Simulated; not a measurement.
What it costs to change the join: bcc Mo (0 0 1) on tetragonal HfO2 (0 0 1)

Periodic stacks without vacuum, bcc Mo (0 0 1) on tetragonal HfO2 (0 0 1); both interfaces of a cell carry the change. As cut, the substrate ends in O and O planes and the film in Mo and Mo planes. With O planes at both ends, the oxide layer is richer in oxygen than HfO2 (24 O per 10 Hf in the unchanged cell), so the vacancy energies are not those of stoichiometric HfO2. All cells share the in-plane lattice within 0.1 %; atoms, period and the film's lateral shift were relaxed first with the CHGNet potential, then at PBE, once from one start each, so registries can end apart. The unchanged cell is such a single relaxation too: if a lower arrangement of it exists, the changes cost more than shown.

Plane-wave PAW runs of the program, PBE at 420 eV, without spin–orbit coupling or a Hubbard term. The stacks are run without spin polarisation. The cells are models built for this series, cut from the relaxed bulk crystals, not measured interface structures.

| cell | atoms gained or lost | period at the end (Å) | total energy (eV) | energy per atom added, swapped in or removed (eV) |
|---|---|---|---|---|
| unchanged | – | 24.53 | -490441.948 | – |
| 2 H added at each interface | +4 H | 24.56 | -490505.578 | -0.04 |
| one O vacancy in the substrate about 2 Å from each interface | −2 O | 24.19 | -489304.702 | +3.65 |
| one O vacancy in the substrate at each interface | −2 O | 24.40 | -489304.585 | ? |

References, each relaxed at the same level, per atom: H from H2 molecule in a box, -15.872 eV; O from O2 molecule in a box, -564.968 eV. O2 is the spin-polarised triplet, which PBE overbinds. Gases are single molecules in a box, without zero-point energy.

Problem. Work out the missing value, for «one O vacancy in the substrate at each interface», and say whether it sets the two vacancy sites apart.

Solution. [-489304.585 − (-490441.948) + 2 × (-564.968)] / 2 = +3.71 eV. This is too close to the +3.65 eV of the other vacancy site to rank the two, since each cell was relaxed from one start only and registries can differ. A positive value means that the change costs energy against the references at 0 K, at PBE.
